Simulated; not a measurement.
Potential energy surface of H3, doublet: collinear H-H-H surface. Scanned: first H-H distance and second H-H distance.

Computed with unrestricted B3LYP/cc-pVTZ run with an electronic-structure code.

Energy in kJ/mol above the lowest grid point; x is the first H-H distance (Å), y the second H-H distance (Å).

```
|.   .:=#@@@@@|
|:   .:=#@@@@@|
|:.  .:=*@@@@@|
|-.  .:-+%@@@@|
|-:. ..:=*%@@@|
|=-....:-=+*##|
|+-:....:--==+|
|*=:......::::|
|#+-:.........|
|@*=-:..      |
|@@*+-::..    |
|@@%*=--:...  |
|@@@@#*+=--::.|
```
Scale: ten equal steps from 0.0 (start of ' ') to 153.9 (end of '@'), in the order ' .:-=+*#%@'; the grid is unevenly spaced. Columns, left to right: x = 0.63, 0.67, 0.73, 0.79, 0.87, 0.93, 1.01, 1.11, 1.21, 1.38, 1.51, 1.87, 2.15. Rows, bottom to top: y = 0.63, 0.69, 0.73, 0.81, 0.86, 0.94, 1.02, 1.10, 1.22, 1.40, 1.60, 1.77, 2.15.

Values above 154 kJ/mol are shown as the top step.

### Question
List the wells on the grid and the pass between the two lowest.

### Answer
Points that lie below all their neighbours on the grid: x = 2.15, y = 0.73 on the edge of the grid (0.0 kJ/mol); x = 0.73, y = 2.15 on the edge of the grid (0.0 kJ/mol); x = 0.87, y = 1.02 (16.0 kJ/mol). The first two are the H2 + H valleys running off the grid. The third is not a true well but an artefact of the coarse grid, which samples the valley floor unevenly next to the saddle point. The lowest path on the grid from the first to the second passes x = 0.93, y = 0.94 at 16.4 kJ/mol.
